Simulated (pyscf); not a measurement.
One four-centre exchange on the singlet surface with elements of a group swapped. ωB97M-D3(BJ)/def2-TZVP, kcal/mol, from the separated reactants. Optimised with ωB97X-D3(BJ)/def2-SVP in PySCF.

```csv
step,barrier,reaction energy,imaginary mode (i cm⁻¹)
`[SiH3][SH]` + `[ClH]` -> `[SH2]` + `[SiH3][Cl]`,(withheld),(withheld),435
`[SiH3][SeH]` + `[FH]` -> `[SeH2]` + `[F][SiH3]`,23.9,-17.9,548
`[GeH3][SeH]` + `[ClH]` → `[SeH2]` + `[Cl][GeH3]`,31.0,-4.6,396
`[SH][GeH3]` + `[FH]` → `[SH2]` + `[F][GeH3]`,26.0,-4.3,661
`[SiH3][SeH]` + `[ClH]` → `[SeH2]` + `[SiH3][Cl]`,29.3,-9.0,513
`[SiH3][SH]` + `[FH]` → `[SH2]` + `[F][SiH3]`,23.3,-18.5,742
```

**Question.** Complete the blanks.

**Answer.** 
- `[SiH3][SH]` + `[ClH]` -> `[SH2]` + `[SiH3][Cl]`, barrier: 26.3
- `[SiH3][SH]` + `[ClH]` -> `[SH2]` + `[SiH3][Cl]`, reaction energy: -9.6

Row 1: On the reactant side the descent ends in a complex, 4.3 kcal/mol under the separated species and 29.0 kcal/mol under the saddle at ωB97X-D3(BJ)/def2-TZVP. Row 2: On the reactant side the descent ends in a complex, 5.7 kcal/mol under the separated species and 31.0 kcal/mol under the saddle at ωB97X-D3(BJ)/def2-TZVP. Row 3: On the reactant side the descent ends in a complex, 4.9 kcal/mol under the separated species and 34.0 kcal/mol under the saddle at ωB97X-D3(BJ)/def2-TZVP. Row 4: On the reactant side the descent ends in a complex, 6.6 kcal/mol under the separated species and 33.5 kcal/mol under the saddle at ωB97X-D3(BJ)/def2-TZVP. Row 5: On the reactant side the descent ends in a complex, 4.4 kcal/mol under the separated species and 31.7 kcal/mol under the saddle at ωB97X-D3(BJ)/def2-TZVP. Row 6: On the reactant side the descent ends in a complex, 5.7 kcal/mol under the separated species and 30.1 kcal/mol under the saddle at ωB97X-D3(BJ)/def2-TZVP. Each row is the saddle that its search found. Elements up to Kr have no core potential and no relativistic terms here.
